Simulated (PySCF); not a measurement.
CHCl$_{3}$, triplet, at the geometry of the source list (a higher spin typed on purpose: for a closed-shell molecule this is an excited state). Base run: PySCF with MP2/STO-3G.

Here is a job for PySCF.
```python
from pyscf import gto, scf, mp

mol = gto.M(
    atom='''
Cl   -0.80000000    1.48110000   -0.43510000
C     0.00290000    0.00110000    0.11580000
Cl   -0.90250000   -1.42970000   -0.40560000
Cl    1.66890000   -0.06370000   -0.48340000
H     0.03060000    0.01120000    1.20840000
''',
    basis='sto-3g',
    spin=2,
    verbose=4,
)

mf = scf.UHF(mol)
mf.kernel()

pt = mp.MP2(mf, frozen=16)
pt.kernel()
print('E(MP2) = %.10f' % pt.e_tot)
```

The base run was repeated with changes; each row names its change, and settings that it needs were set with it.

```
change               basis functions       E (Eh)  MP2 correlation (Eh)  SCF-reference HOMO (eV)  SCF-reference dipole (D)  core-seconds (rough)
-------------------  ---------------  -----------  --------------------  -----------------------  ------------------------  --------------------
base                              33  -1401.43454              -0.08549                    -2.89                      2.33                   0.3
basis = pcseg-0                   50  -1415.00021              -0.24518                    -5.56                      2.28                   0.8
basis = def2-SV(P)                70  -1416.70022              -0.56271                    -4.74                      1.63                     2
basis = 6-31G**                   73  -1417.12567              -0.55582                    -5.18                      1.79                     3
basis = pcseg-1                   73            ?                     ?                        ?                         ?                     2
basis = cc-pVDZ                   73  -1417.21952              -0.57938                    -5.08                      1.57                     2
basis = 6-31+G*                   86  -1417.13349              -0.56047                    -5.20                      1.51                     4
basis = cc-pV(D+d)Z                ?            ?                     ?                    -5.10                         ?                     4
basis = 6-311G**                   ?            ?                     ?                        ?                         ?                     5
basis = aug-cc-pVDZ                ?            ?                     ?                        ?                         ?                     9
basis = pcseg-2                  146  -1417.42471              -0.74211                    -5.10                      1.33                    30
basis = cc-pVTZ                  146  -1417.47921              -0.77493                    -5.07                      1.38                    20
basis = def2-TZVP                148  -1417.44720              -0.76453                    -5.10                      1.36                    20
```

Q: Some entries are withheld; supply them.

A: 
- basis = pcseg-1, E (Eh): -1417.08382
- basis = pcseg-1, MP2 correlation (Eh): -0.57223
- basis = pcseg-1, SCF-reference HOMO (eV): -5.29
- basis = pcseg-1, SCF-reference dipole (D): 1.56
- basis = cc-pV(D+d)Z, basis functions: 88
- basis = cc-pV(D+d)Z, E (Eh): -1417.23846
- basis = cc-pV(D+d)Z, MP2 correlation (Eh): -0.59018
- basis = cc-pV(D+d)Z, SCF-reference dipole (D): 1.54
- basis = 6-311G**, basis functions: 102
- basis = 6-311G**, E (Eh): -1417.25551
- basis = 6-311G**, MP2 correlation (Eh): -0.59882
- basis = 6-311G**, SCF-reference HOMO (eV): -5.21
- basis = 6-311G**, SCF-reference dipole (D): 1.58
- basis = aug-cc-pVDZ, basis functions: 113
- basis = aug-cc-pVDZ, E (Eh): -1417.28583
- basis = aug-cc-pVDZ, MP2 correlation (Eh): -0.62833
- basis = aug-cc-pVDZ, SCF-reference HOMO (eV): -5.15
- basis = aug-cc-pVDZ, SCF-reference dipole (D): 1.32

Totals compare only among sets that treat the same electrons; sets with core potentials leave the core out.

Open shells are given as the SCF converged; they aren't shown to be the lowest states, and a large step between rows can be another state.
